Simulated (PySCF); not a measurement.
Point-charge models of `CSC1CC1` against its computed dipole.

Coordinates (GFN2-xTB, Å) and charges (e) from the PBE0/pcSseg-1 density (PySCF):

```csv
atom,x,y,z,Mulliken,IAO,Hirshfeld,ESP-fitted
C1,2.195,-0.273,0.023,-0.3737,-0.5045,-0.1237,-0.4069
S2,0.900,-0.215,-1.251,-0.0107,+0.0861,-0.0100,-0.1858
C3,-0.393,0.559,-0.273,-0.3764,-0.2335,-0.0533,-0.0269
C4,-1.815,0.196,-0.558,-0.1850,-0.2836,-0.0883,-0.4315
C5,-1.163,-0.277,0.703,-0.1882,-0.2969,-0.0936,-0.2317
H6,2.441,0.738,0.335,+0.1418,+0.1514,+0.0426,+0.1315
H7,1.845,-0.860,0.867,+0.1437,+0.1516,+0.0413,+0.1385
H8,3.061,-0.745,-0.428,+0.1489,+0.1652,+0.0504,+0.2033
H9,-0.156,1.584,-0.018,+0.1541,+0.1491,+0.0428,+0.1514
H10,-1.997,-0.531,-1.334,+0.1411,+0.1574,+0.0474,+0.2012
H11,-2.559,0.976,-0.504,+0.1348,+0.1536,+0.0513,+0.1845
H12,-1.452,0.173,1.642,+0.1317,+0.1503,+0.0479,+0.1263
H13,-0.913,-1.324,0.777,+0.1379,+0.1537,+0.0450,+0.1463
```

Question: What dipole does each set of charges give (1 e·Å = 4.803 D), and what does the density give?

Answer: The full density gives (-0.10, 0.39, 1.63) D, 1.68 D in size; dipole vectors point from the negative to the positive end.

```tsv
scheme	μx	μy	μz	size (D)	share of the full size (%)	angle to the full dipole (°)
Mulliken	-0.14	-0.38	1.21	1.27	76	31
IAO	-0.06	-0.01	0.39	0.40	24	15
Hirshfeld	0.00	0.07	0.29	0.30	18	4
ESP-fitted	-0.06	0.40	1.64	1.69	101	1
```

Question: Which set comes closest?

Answer: Length of the difference vector: ESP-fitted 0.04 D, Mulliken 0.88 D, IAO 1.31 D, Hirshfeld 1.39 D. Closest: ESP-fitted. ESP charges are fitted to the potential around the molecule, whose slowest-falling term is the dipole's. The schemes that divide the density aren't constrained to reproduce the dipole.

Question: What is left for the Hirshfeld atoms' own dipoles?

Answer: The Hirshfeld atoms' densities add up to the full density, so μ = Σ q r + Σ (atomic dipoles). The atomic dipoles sum to (-0.10, 0.39, 1.63) − (0.00, 0.07, 0.29) = (-0.10, 0.32, 1.34) D, 1.39 D in size.

Question: With the origin at the mean of the coordinates, (0.000, 0.000, -0.001) Å, which are the largest single terms, by size, of the ESP-fitted dipole along the direction of the full one?

Answer: H10 -1.26, S2 +1.17, H12 +1.04, C4 +0.81, C5 -0.76 D; all 13 atoms together +1.69 D. The single terms depend on the origin, their sum doesn't.

Question: Give the size of the full dipole in other units.

Answer: 1.68 D = 0.662 au = 0.350 e·Å = 5.61 × 10⁻³⁰ C·m.

Isolated species at its GFN2-xTB geometry (one conformer only).

Conformer computed: `[CH3:1][S:2][CH:3]1[CH2:4][CH2:5]1`: C1–S2–C3–C4 -148°.

Timing: the PBE0/pcSseg-1 NMR shielding run behind this (13 atoms in its input) needed 11 s of wall time on one thread (processor not recorded).
